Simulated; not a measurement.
**The pair HO···N₂, charge −1: a pair, distance and angle**

How does the energy of the pair HO···N₂, charge −1 change over two coordinates at once? A grid of runs gives the map.

The runs use an electronic-structure code; RKS PBE0-D4/def2-TZVPD.

## (1) Where the work starts

4 atoms, charge -1, spin multiplicity 1.

Atoms are counted from 1 here; the program's logs count them from 0.

Bond lengths: O1–H2 0.976 Å, N3–N4 1.126 Å.

As a file:

| atom | x (Å) | y (Å) | z (Å) |
| --- | --- | --- | --- |
| O1 | 0.14188 | -0.48067 | -1.38840 |
| H2 | -0.18958 | 0.43266 | -1.29457 |
| N3 | -0.14717 | 0.50624 | 1.57655 |
| N4 | 0.19487 | -0.45833 | 1.10642 |

## (2) Relaxing the molecule

input.yaml

```yaml
crystal:
  periodic: [false, false, false]
  atoms:
    - { symbol: O, position_ang: [0.141878, -0.48067, -1.3884] }
    - { symbol: H, position_ang: [-0.189578, 0.43266, -1.294568] }
    - { symbol: "N", position_ang: [-0.147167, 0.506236, 1.576546] }
    - { symbol: "N", position_ang: [0.194867, -0.458327, 1.106422] }
total_charge: -1
basis:
  gaussian: { orbitals: def2-TZVPD }
hamiltonian:
  xc: pbe0
  dispersion: d4
output:
  forces: true
relax:
  f_tol: 0.003
  max_steps: 120
```

Run with:

```bash
dft run input.yaml --threads 1 --pin off --max-ram 2560MiB --backend cpu --events-out ev --progress --plain --runs-dir out
```

Standard output, cut to the lines that bear on the results:

```text
Warning: RAYON_NUM_THREADS=1 ignored (pool sized by the plan → 1); use --threads N
[...]
Functional definition: PBE0
[...]
593 factors; their error is unknown
[...]
mean field -5039.42965921 eV, -185.1956241279 hartree, gradient 5.9e-5 eV, S^2 0.000000; 0 other end points of the search recorded, 0 dependent functions left out
[...]
reference -5039.42968843 eV, -185.1956252017 hartree; 12, 12 occupied and 111, 111 virtual orbitals, 593 factors
relax step   1: F+E_penalty+E_count = -5039.46360529 eV  Δ(F+E_penalty+E_count) = +0.000e0 eV  max|allowed force component| = 3.095e0 eV/Å  Δτ_max = 0.0000 Å  (28 SCF iters, accepted)
[...]
relax step   5: F+E_penalty+E_count = -5039.53586655 eV  Δ(F+E_penalty+E_count) = -5.430e-3 eV  max|allowed force component| = 2.980e-1 eV/Å  Δτ_max = 0.0886 Å  (32 SCF iters, accepted)
[...]
relax step   9: F+E_penalty+E_count = -5039.53798860 eV  Δ(F+E_penalty+E_count) = -1.411e-4 eV  max|allowed force component| = 5.740e-2 eV/Å  Δτ_max = 0.0201 Å  (32 SCF iters, accepted)
[...]
relax step  13: F+E_penalty+E_count = -5039.53832211 eV  Δ(F+E_penalty+E_count) = -4.181e-5 eV  max|allowed force component| = 1.020e-2 eV/Å  Δτ_max = 0.0214 Å  (32 SCF iters, accepted)
[...]
relax step  16: F+E_penalty+E_count = -5039.53834470 eV  Δ(F+E_penalty+E_count) = -1.323e-6 eV  max|allowed force component| = 2.832e-3 eV/Å  Δτ_max = 0.0031 Å  (33 SCF iters, accepted)
[...]
relax step  17: F+E_penalty+E_count = -5039.53834521 eV  Δ(F+E_penalty+E_count) = -5.085e-7 eV  max|allowed force component| = 6.739e-4 eV/Å  Δτ_max = 0.0042 Å  (33 SCF iters, accepted)
593 factors; their error is unknown
mean field -5039.50670997 eV, -185.1984556911 hartree, gradient 2.0e-5 eV, S^2 0.000000; 1 other end points of the search recorded, 0 dependent functions left out
[...]
reference -5039.50674001 eV, -185.1984567950 hartree; 12, 12 occupied and 111, 111 virtual orbitals, 593 factors
Total energy: -5039.53837525 eV, -185.1996193687 hartree
Atom 0 at     0.116338    -0.409291    -1.376585 Å, force    -0.000177     0.000482    -0.000011 eV/Å
Atom 1 at    -0.198981     0.428749    -1.733400 Å, force     0.000139    -0.000373     0.000101 eV/Å
Atom 2 at    -0.121026     0.450317     1.802443 Å, force    -0.000206     0.000564     0.000031 eV/Å
Atom 3 at     0.203669    -0.469877     1.307542 Å, force     0.000244    -0.000674    -0.000121 eV/Å
Dipole moment:    -0.102799     0.375426     1.424213 e Å
```

Run time: 38 s. Hardware: 1 thread of Arm Neoverse V1, shared host; peak memory 0.16 GiB.

Relaxation path: (the energy doesn't fall at every step)

| step | energy from step 1 (eV) | largest force component (eV/Å) |
| --- | --- | --- |
| 1 | 0.0000 | 3.0948 |
| 2 | -0.0258 | 1.3268 |
| 3 | 0.0270 | 3.4592 |
| 4 | -0.0668 | 0.5181 |
| 5 | -0.0723 | 0.2980 |
| 6 | -0.0736 | 0.1808 |
| 7 | -0.0740 | 0.0608 |
| 8 | -0.0742 | 0.0747 |
| 9 | -0.0744 | 0.0574 |
| 10 | -0.0745 | 0.0715 |
| 11 | -0.0746 | 0.0402 |
| 12 | -0.0747 | 0.0130 |
| 13 | -0.0747 | 0.0102 |
| 14 | -0.0747 | 0.0282 |
| 15 | -0.0747 | 0.0060 |
| 16 | -0.0747 | 0.0028 |
| 17 | -0.0747 | 0.0007 |

Bond lengths before and after, largest changes first:

| bond | before (Å) | after (Å) | change (Å) |
| --- | --- | --- | --- |
| N3–N4 | 1.126 | 1.094 | -0.032 |
| O1–H2 | 0.976 | 0.964 | -0.012 |

## (3) Reference: N2 by itself

input.yaml

```yaml
crystal:
  periodic: [false, false, false]
  atoms:
    - { symbol: "N", position_ang: [-0.121026, 0.450317, 1.802443] }
    - { symbol: "N", position_ang: [0.203669, -0.469877, 1.307542] }
basis:
  gaussian: { orbitals: def2-TZVPD }
hamiltonian:
  xc: pbe0
  dispersion: d4
output:
  forces: true
```

Run with:

```bash
dft run input.yaml --threads 1 --pin off --max-ram 2560MiB --backend cpu --events-out ev --progress --plain --runs-dir out
```

Standard output, cut to the lines that bear on the results:

```text
Warning: RAYON_NUM_THREADS=1 ignored (pool sized by the plan → 1); use --threads N
[...]
Functional definition: PBE0
[...]
358 factors; their error is unknown
[...]
mean field -2978.19773677 eV, -109.4467481312 hartree, gradient 3.9e-6 eV, S^2 0.000000; 0 other end points of the search recorded, 0 dependent functions left out
[...]
reference -2978.19775212 eV, -109.4467486954 hartree; 7, 7 occupied and 67, 67 virtual orbitals, 358 factors
Total energy: -2978.20574127 eV, -109.4470422914 hartree
Atom 0 at    -0.121026     0.450317     1.802443 Å, force     0.219136    -0.621038    -0.334008 eV/Å
Atom 1 at     0.203669    -0.469877     1.307542 Å, force    -0.219136     0.621038     0.334008 eV/Å
Dipole moment:     0.000000    -0.000000     0.000000 e Å
```

Run time: 0.75 s. Hardware: 1 thread of Arm Neoverse V1, shared host; peak memory 0.087 GiB.

## (4) Reference: HO− by itself

input.yaml

```yaml
crystal:
  periodic: [false, false, false]
  atoms:
    - { symbol: O, position_ang: [0.116338, -0.409291, -1.376585] }
    - { symbol: H, position_ang: [-0.198981, 0.428749, -1.7334] }
total_charge: -1
basis:
  gaussian: { orbitals: def2-TZVPD }
hamiltonian:
  xc: pbe0
  dispersion: d4
output:
  forces: true
```

Run with:

```bash
dft run input.yaml --threads 1 --pin off --max-ram 2560MiB --backend cpu --events-out ev --progress --plain --runs-dir out
```

Standard output, cut to the lines that bear on the results:

```text
Warning: RAYON_NUM_THREADS=1 ignored (pool sized by the plan → 1); use --threads N
[...]
Functional definition: PBE0
[...]
235 factors; their error is unknown
[...]
mean field -2061.17181322 eV, -75.7466670234 hartree, gradient 2.7e-5 eV, S^2 0.000000; 0 other end points of the search recorded, 0 dependent functions left out
[...]
reference -2061.17183429 eV, -75.7466677977 hartree; 5, 5 occupied and 44, 44 virtual orbitals, 235 factors
Total energy: -2061.17552258 eV, -75.7468033399 hartree
Atom 0 at     0.116338    -0.409291    -1.376585 Å, force    -0.005480     0.014565    -0.006202 eV/Å
Atom 1 at    -0.198981     0.428749    -1.733400 Å, force     0.005480    -0.014565     0.006202 eV/Å
Dipole moment:    -0.093055     0.247316    -0.105301 e Å
```

Run time: 0.38 s. Hardware: 1 thread of Arm Neoverse V1, shared host; peak memory 0.068 GiB.

## (5) Plan of the scan

First coordinate, distance N4···O1: 15 values from 2.256 to 3.656 Å. Second coordinate, turn of O1, H2 about N4: 15 values from −90.0 °.

Nothing else is relaxed (both partners rigid). Energies count from the ion and the molecule far apart, frozen as in the relaxed pair, each in its own basis (no counterpoise correction). Points are written as (first, second).

Below, 3 of the grid's runs; all are launched alike.

## (6) Point (2.291 Å, −38.6°)

input.yaml

```yaml
crystal:
  periodic: [false, false, false]
  atoms:
    - { symbol: O, position_ang: [0.63502, -1.770527, -0.528466] }
    - { symbol: H, position_ang: [0.453004, -1.328652, -1.365526] }
    - { symbol: "N", position_ang: [-0.121026, 0.450317, 1.802443] }
    - { symbol: "N", position_ang: [0.203669, -0.469877, 1.307542] }
total_charge: -1
basis:
  gaussian: { orbitals: def2-TZVPD }
hamiltonian:
  xc: pbe0
  dispersion: d4
output:
  forces: true
```

Run with:

```bash
dft run input.yaml --threads 1 --pin off --max-ram 2560MiB --backend cpu --events-out ev --progress --plain --runs-dir out
```

Standard output, cut to the lines that bear on the results:

```text
Warning: RAYON_NUM_THREADS=1 ignored (pool sized by the plan → 1); use --threads N
[...]
Functional definition: PBE0
[...]
593 factors; their error is unknown
[...]
mean field -5039.15045819 eV, -185.1853636798 hartree, gradient 1.9e-5 eV, S^2 0.000000; 0 other end points of the search recorded, 0 dependent functions left out
[...]
reference -5039.15048836 eV, -185.1853647882 hartree; 12, 12 occupied and 111, 111 virtual orbitals, 593 factors
Total energy: -5039.18301674 eV, -185.1865601843 hartree
Atom 0 at     0.635020    -1.770527    -0.528466 Å, force     0.025383    -0.125790    -0.850275 eV/Å
Atom 1 at     0.453004    -1.328652    -1.365526 Å, force     0.046237    -0.139213    -0.193718 eV/Å
Atom 2 at    -0.121026     0.450317     1.802443 Å, force    -0.402501     1.090646    -0.140658 eV/Å
Atom 3 at     0.203669    -0.469877     1.307542 Å, force     0.330882    -0.825643     1.184651 eV/Å
Dipole moment:    -0.313912     0.909374     0.776020 e Å
```

Wall time 2.8 s (1 thread of Arm Neoverse V1, shared host); peak memory 0.15 GiB.

That is 0.20 eV from the zero.

## (7) Grid point (3.255 Å, 64.3°)

input.yaml

```yaml
crystal:
  periodic: [false, false, false]
  atoms:
    - { symbol: O, position_ang: [-0.847463, 2.315443, -0.008567] }
    - { symbol: H, position_ang: [-1.077492, 2.987307, 0.643152] }
    - { symbol: "N", position_ang: [-0.121026, 0.450317, 1.802443] }
    - { symbol: "N", position_ang: [0.203669, -0.469877, 1.307542] }
total_charge: -1
basis:
  gaussian: { orbitals: def2-TZVPD }
hamiltonian:
  xc: pbe0
  dispersion: d4
output:
  forces: true
```

Run with:

```bash
dft run input.yaml --threads 1 --pin off --max-ram 2560MiB --backend cpu --events-out ev --progress --plain --runs-dir out
```

Standard output, cut to the lines that bear on the results:

```text
Warning: RAYON_NUM_THREADS=1 ignored (pool sized by the plan → 1); use --threads N
[...]
Functional definition: PBE0
[...]
593 factors; their error is unknown
[...]
mean field -5039.52865830 eV, -185.1992622773 hartree, gradient 6.6e-5 eV, S^2 0.000000; 0 other end points of the search recorded, 0 dependent functions left out
[...]
reference -5039.52868755 eV, -185.1992633524 hartree; 12, 12 occupied and 111, 111 virtual orbitals, 593 factors
Total energy: -5039.56056019 eV, -185.2004346502 hartree
Atom 0 at    -0.847463     2.315443    -0.008567 Å, force     0.005375    -0.011193     0.052684 eV/Å
Atom 1 at    -1.077492     2.987307     0.643152 Å, force     0.004658    -0.015272    -0.038328 eV/Å
Atom 2 at    -0.121026     0.450317     1.802443 Å, force    -0.023635     0.067776     0.048018 eV/Å
Atom 3 at     0.203669    -0.469877     1.307542 Å, force     0.013602    -0.041312    -0.062374 eV/Å
Dipole moment:     0.391079    -1.004066     0.975391 e Å
```

It took 2.1 s on 1 thread of Arm Neoverse V1, shared host; peak memory 0.15 GiB.

On the map this point reads −0.18 eV.

## (8) Grid point (2.684 Å, 0.0°)

input.yaml

```yaml
crystal:
  periodic: [false, false, false]
  atoms:
    - { symbol: O, position_ang: [0.11641, -0.409341, -1.374356] }
    - { symbol: H, position_ang: [-0.198909, 0.428699, -1.731171] }
    - { symbol: "N", position_ang: [-0.121026, 0.450317, 1.802443] }
    - { symbol: "N", position_ang: [0.203669, -0.469877, 1.307542] }
total_charge: -1
basis:
  gaussian: { orbitals: def2-TZVPD }
hamiltonian:
  xc: pbe0
  dispersion: d4
output:
  forces: true
```

Run with:

```bash
dft run input.yaml --threads 1 --pin off --max-ram 2560MiB --backend cpu --events-out ev --progress --plain --runs-dir out
```

Standard output, cut to the lines that bear on the results:

```text
Warning: RAYON_NUM_THREADS=1 ignored (pool sized by the plan → 1); use --threads N
[...]
Functional definition: PBE0
[...]
593 factors; their error is unknown
[...]
mean field -5039.50668561 eV, -185.1984547957 hartree, gradient 1.3e-5 eV, S^2 0.000000; 0 other end points of the search recorded, 0 dependent functions left out
[...]
reference -5039.50671548 eV, -185.1984558934 hartree; 12, 12 occupied and 111, 111 virtual orbitals, 593 factors
Total energy: -5039.53837159 eV, -185.1996192343 hartree
Atom 0 at     0.116410    -0.409341    -1.374356 Å, force    -0.000099     0.000200    -0.001070 eV/Å
Atom 1 at    -0.198909     0.428699    -1.731171 Å, force     0.000090    -0.000240     0.000089 eV/Å
Atom 2 at    -0.121026     0.450317     1.802443 Å, force    -0.001085     0.003087     0.001855 eV/Å
Atom 3 at     0.203669    -0.469877     1.307542 Å, force     0.001094    -0.003046    -0.000874 eV/Å
Dipole moment:    -0.102818     0.375361     1.422344 e Å
```

Run time: 2.1 s. Hardware: 1 thread of Arm Neoverse V1, shared host; peak memory 0.15 GiB.

Energy on the map's scale: −0.16 eV.

## (9) All points together

225 points were computed. Energies in eV, from the ion and the molecule far apart, frozen as in the relaxed pair, each in its own basis (no counterpoise correction):

| turn of O1, H2 about N4 (°) ↓, distance N4···O1 (Å) → | 2.256 | 2.291 | 2.348 | 2.418 | 2.499 | 2.588 | 2.684 | 2.787 | 2.896 | 3.011 | 3.131 | 3.255 | 3.385 | 3.518 | 3.656 |
| --- | --- | --- | --- | --- | --- | --- | --- | --- | --- | --- | --- | --- | --- | --- | --- |
| 90.0 | 3.04 | 2.85 | 2.58 | 2.26 | 1.91 | 1.55 | 1.20 | 0.88 | 0.61 | 0.40 | 0.25 | 0.14 | 0.06 | 0.01 | −0.02 |
| 77.1 | 1.49 | 1.33 | 1.10 | 0.85 | 0.61 | 0.41 | 0.24 | 0.11 | 0.01 | −0.06 | −0.10 | −0.12 | −0.13 | −0.13 | −0.12 |
| 64.3 | 0.93 | 0.79 | 0.59 | 0.40 | 0.22 | 0.08 | −0.02 | −0.09 | −0.14 | −0.17 | −0.18 | −0.18 | −0.17 | −0.16 | −0.15 |
| 51.4 | 0.76 | 0.65 | 0.48 | 0.32 | 0.18 | 0.07 | −0.02 | −0.08 | −0.12 | −0.15 | −0.16 | −0.16 | −0.15 | −0.15 | −0.13 |
| 38.6 | 0.57 | 0.48 | 0.36 | 0.24 | 0.14 | 0.05 | −0.02 | −0.07 | −0.10 | −0.12 | −0.13 | −0.13 | −0.13 | −0.12 | −0.12 |
| 25.7 | 0.26 | 0.21 | 0.14 | 0.07 | 0.01 | −0.04 | −0.07 | −0.10 | −0.12 | −0.12 | −0.13 | −0.13 | −0.12 | −0.11 | −0.11 |
| 12.9 | 0.02 | 0.00 | −0.04 | −0.07 | −0.10 | −0.12 | −0.13 | −0.14 | −0.14 | −0.14 | −0.13 | −0.13 | −0.12 | −0.11 | −0.10 |
| 0.0 | −0.07 | −0.09 | −0.11 | −0.13 | −0.15 | −0.15 | −0.16 | −0.16 | −0.15 | −0.14 | −0.13 | −0.12 | −0.11 | −0.10 | −0.09 |
| −12.9 | −0.05 | −0.06 | −0.09 | −0.11 | −0.12 | −0.13 | −0.14 | −0.13 | −0.13 | −0.12 | −0.11 | −0.10 | −0.09 | −0.08 | −0.07 |
| −25.7 | 0.07 | 0.05 | 0.01 | −0.02 | −0.05 | −0.07 | −0.08 | −0.08 | −0.09 | −0.08 | −0.08 | −0.07 | −0.07 | −0.06 | −0.05 |
| −38.6 | 0.24 | 0.20 | 0.15 | 0.10 | 0.05 | 0.02 | 0.00 | −0.02 | −0.03 | −0.04 | −0.04 | −0.04 | −0.04 | −0.03 | −0.03 |
| −51.4 | 0.40 | 0.35 | 0.28 | 0.21 | 0.15 | 0.10 | 0.06 | 0.04 | 0.02 | 0.00 | 0.00 | −0.01 | −0.01 | −0.01 | −0.01 |
| −64.3 | 0.50 | 0.44 | 0.36 | 0.28 | 0.21 | 0.15 | 0.11 | 0.07 | 0.05 | 0.03 | 0.01 | 0.01 | 0.00 | 0.00 | 0.00 |
| −77.1 | 0.49 | 0.44 | 0.36 | 0.28 | 0.21 | 0.15 | 0.10 | 0.07 | 0.04 | 0.02 | 0.01 | 0.00 | 0.00 | 0.00 | 0.00 |
| −90.0 | 0.37 | 0.32 | 0.26 | 0.19 | 0.14 | 0.09 | 0.05 | 0.03 | 0.01 | −0.01 | −0.01 | −0.02 | −0.02 | −0.02 | −0.02 |

The largest force on an atom (eV/Å) at each point:

| turn of O1, H2 about N4 (°) ↓, distance N4···O1 (Å) → | 2.256 | 2.291 | 2.348 | 2.418 | 2.499 | 2.588 | 2.684 | 2.787 | 2.896 | 3.011 | 3.131 | 3.255 | 3.385 | 3.518 | 3.656 |
| --- | --- | --- | --- | --- | --- | --- | --- | --- | --- | --- | --- | --- | --- | --- | --- |
| 90.0 | 10.5 | 10.3 | 10.0 | 9.4 | 8.6 | 7.4 | 6.2 | 5.0 | 3.8 | 2.9 | 2.1 | 1.6 | 1.1 | 0.8 | 0.6 |
| 77.1 | 7.3 | 6.8 | 6.0 | 5.1 | 4.3 | 3.6 | 3.0 | 2.4 | 1.9 | 1.5 | 1.1 | 0.8 | 0.6 | 0.4 | 0.3 |
| 64.3 | 5.0 | 4.5 | 3.9 | 3.2 | 2.5 | 2.0 | 1.5 | 1.1 | 0.8 | 0.5 | 0.2 | 0.1 | 0.1 | 0.2 | 0.3 |
| 51.4 | 3.1 | 2.8 | 2.3 | 1.8 | 1.4 | 1.0 | 0.7 | 0.5 | 0.4 | 0.4 | 0.4 | 0.5 | 0.5 | 0.5 | 0.6 |
| 38.6 | 2.4 | 2.1 | 1.7 | 1.3 | 1.0 | 0.9 | 0.8 | 0.8 | 0.8 | 0.8 | 0.8 | 0.8 | 0.8 | 0.8 | 0.8 |
| 25.7 | 1.6 | 1.4 | 1.2 | 0.9 | 0.8 | 0.8 | 0.8 | 0.8 | 0.8 | 0.8 | 0.8 | 0.8 | 0.8 | 0.8 | 0.8 |
| 12.9 | 1.0 | 0.8 | 0.7 | 0.5 | 0.4 | 0.3 | 0.4 | 0.5 | 0.5 | 0.6 | 0.6 | 0.6 | 0.7 | 0.7 | 0.7 |
| 0.0 | 1.0 | 0.9 | 0.7 | 0.5 | 0.3 | 0.2 | 0.0 | 0.1 | 0.2 | 0.3 | 0.4 | 0.5 | 0.5 | 0.6 | 0.6 |
| −12.9 | 1.3 | 1.2 | 1.0 | 0.8 | 0.6 | 0.5 | 0.3 | 0.2 | 0.2 | 0.2 | 0.3 | 0.4 | 0.4 | 0.5 | 0.5 |
| −25.7 | 1.6 | 1.5 | 1.3 | 1.0 | 0.8 | 0.7 | 0.5 | 0.4 | 0.3 | 0.2 | 0.3 | 0.3 | 0.4 | 0.4 | 0.5 |
| −38.6 | 1.6 | 1.5 | 1.3 | 1.1 | 0.9 | 0.7 | 0.6 | 0.4 | 0.3 | 0.3 | 0.3 | 0.3 | 0.4 | 0.4 | 0.5 |
| −51.4 | 1.4 | 1.3 | 1.1 | 0.9 | 0.7 | 0.6 | 0.5 | 0.4 | 0.4 | 0.3 | 0.4 | 0.4 | 0.4 | 0.4 | 0.5 |
| −64.3 | 1.5 | 1.3 | 1.1 | 0.8 | 0.6 | 0.5 | 0.5 | 0.4 | 0.4 | 0.4 | 0.4 | 0.4 | 0.4 | 0.5 | 0.5 |
| −77.1 | 1.5 | 1.4 | 1.1 | 0.9 | 0.7 | 0.6 | 0.5 | 0.4 | 0.4 | 0.4 | 0.4 | 0.4 | 0.5 | 0.5 | 0.5 |
| −90.0 | 1.6 | 1.5 | 1.2 | 1.0 | 0.8 | 0.7 | 0.6 | 0.5 | 0.4 | 0.4 | 0.4 | 0.4 | 0.4 | 0.5 | 0.5 |

Energy (eV) at eleven even steps along the easiest path on the interpolated surface, from its minimum near (3.255 Å, 64.3°): −0.18, −0.17, −0.14, −0.13, −0.13, −0.14, −0.14, −0.15, −0.15, −0.16, −0.16.

## (10) What came out

```
                       quantity                                                                        value
                   lowest point                                                   (3.255 Å, 64.3°), −0.18 eV
         highest computed point                                   (2.256 Å, 90.0°), 3.22 eV above the lowest
largest force on an atom (eV/Å)  0.0 at (2.684 Å, 0.0°) to 10.5 at (2.256 Å, 90.0°); 0.1 at the lowest point
        time for the whole task                                             9.1 min on 1 thread, shared host
```

The lowest computed point is at (3.255 Å, 64.3°), −0.18 eV from the ion and the molecule far apart, frozen as in the relaxed pair, each in its own basis (no counterpoise correction). The grid is coarse, so the true minimum lies between grid points and may sit elsewhere than the lowest one. There is a further well near (2.684 Å, 0.0°) (0.022 eV above the lowest at that grid point). The highest computed point, (2.256 Å, 90.0°), lies 3.22 eV above the lowest. On the interpolated surface the easiest way out of the lowest well to the well at (2.684 Å, 0.0°) passes a barrier of about 0.054 eV. Round the minimum the valley is somewhat tilted: raising distance N4···O1 shifts the best value of turn of O1, H2 about N4 upwards (coupling k₁₂/√(k₁₁k₂₂) about −0.1). Without a counterpoise correction the wells come out somewhat too deep.
